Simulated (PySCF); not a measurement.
Cl (SMILES [Cl+]), charge +1, triplet. Base run: SVWN5/def2-TZVP (PySCF).

Geometry (Å):
```xyz
1

Cl     0.0000     0.0000     0.0000
```
Charge +1, spin multiplicity 3.
Orbitals are unrestricted.
All else is at PySCF's defaults.
Base energy -458.16496 Eh.

Each row names what was changed in the base input (with any setting that the change needs).

```
change                                                           ΔE vs base (eV)   <S^2>  SCF cycles        outcome
---------------------------------------------------------------  ---------------  ------  ----------  -------------
base                                                                        0.00   2.002          11      converged
charge = 0; multiplicity = 2                                                   -       -          50  not converged
charge = 2; multiplicity = 4                                               23.98   3.750           6      converged
charge = 2; multiplicity = 2                                                 [?]     [?]          49      converged
charge = 1; multiplicity = 7; reference = restricted open-shell                -       -          50  not converged
charge = 2; multiplicity = 4; reference = restricted open-shell            23.98   3.750           6      converged
charge = 3; multiplicity = 3                                                   -       -          50  not converged
charge = 1; multiplicity = 7                                               41.01  12.000          17      converged
charge = 1; multiplicity = 1                                                   -       -          50  not converged
charge = 1; multiplicity = 5                                                   -       -          50  not converged
reference = restricted open-shell                                              -       -          50  not converged
```

What belongs in the gaps?


- charge = 2; multiplicity = 2, ΔE vs base (eV): 25.24
- charge = 2; multiplicity = 2, <S^2>: 1.755

Open shells are given as the SCF converged; they aren't shown to be the lowest states, and a large step between rows can be another state.

All states are at the same geometry, so the differences are vertical. Another spin state of an ion may lie lower. Anions depend strongly on diffuse functions, and one that lies above the neutral species isn't bound at this level. A row whose <S^2> is well above S(S+1) is a mixture of spin states.
